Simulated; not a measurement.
Predict the output of the script below (unnamed code through its Python package).

Script `methods_c4h7n.py`:
```python
"""C4H7N at several levels of theory."""

from pathlib import Path

import dft as az
from ase import Atoms
import numpy as np

BASIS = "def2-SVP"


def main() -> None:
    atoms = Atoms(["C", "C", "C", "N", "C", "H", "H", "H", "H", "H", "H", "H"], positions=[
        (-1.6836, 0.1395, 0.3565),
        (-0.2273, -0.0459, 0.1471),
        (0.8541, 0.0984, 0.892),
        (1.7857, -0.3159, -0.0277),
        (0.6718, -0.3809, -1.0283),
        (-2.0814, -0.3021, 1.25),
        (-2.2641, -0.2111, -0.5033),
        (-1.9102, 1.2699, 0.4256),
        (1.0266, 0.4509, 1.9783),
        (2.5414, 0.2115, -0.2456),
        (0.7758, 0.3882, -1.7674),
        (0.5883, -1.3577, -1.4433),
    ])
    mol = az.Crystal.molecule_from_ase(atoms)

    job = mol.calculation().basis(gaussian=BASIS)

    print("functional    E (Ha)        dipole (D)   HOMO (eV)  LUMO (eV)")
    for name in ["r2scan0", "hf", "pbe", "hse06"]:
        r = job.functional(name).forces().orbitals().run(threads=1, backend="cpu", runs_dir="runs").report
        lines = Path(r["orbitals_path"]).read_text().splitlines()
        field_of = lambda key: [line.split("=")[1].strip() for line in lines if line.startswith(key)]
        orbitals = [(27.211386 * float(e), s, float(n)) for e, s, n in zip(field_of("Ene="), field_of("Spin="), field_of("Occup="))]
        homo = max(e for e, _, n in orbitals if n > 0.5)
        lumo = min(e for e, _, n in orbitals if n < 0.5)
        dipole = 4.803205 * np.linalg.norm(r["charge_distribution"]["dipole_moment_e_ang"])
        print(f"{name:10s} {r['free_energy_ev'] / 27.211386246:14.6f} {dipole:9.3f} {homo:11.3f} {lumo:10.3f}")


if __name__ == "__main__":
    main()
```

```console
$ python methods_c4h7n.py
functional    E (Ha)        dipole (D)   HOMO (eV)  LUMO (eV)
r2scan0       -210.997393     1.221      -5.610      1.314
hf            -209.751663     1.262      -8.167      4.847
pbe           -210.873485     1.169      -4.216      0.251
hse06         -210.889146     1.200      -5.052      0.812
```

What to keep in mind:
- Total energies depend on the basis set; only differences at equal settings carry meaning.
- The geometry is a force-field or estimated start, not a minimum of this method, and the basis set is short of its limit. A lower total doesn't mark the better method: functionals have no common bound, and MP2 and coupled cluster aren't variational.
- Levels such as HOMO and LUMO are orbital energies: with these approximate functionals they aren't the ionisation energy and electron affinity, and their gap isn't the fundamental gap.
- hse06 follows the composition of plane-wave codes, whose totals differ by tens of mHa, up to about 0.1 Ha, from the form usual in Gaussian-basis programs (wpbeh).
- It ran for 19 s on 1 thread of Arm Neoverse V1, on a shared host, peak memory 0.29 GiB.
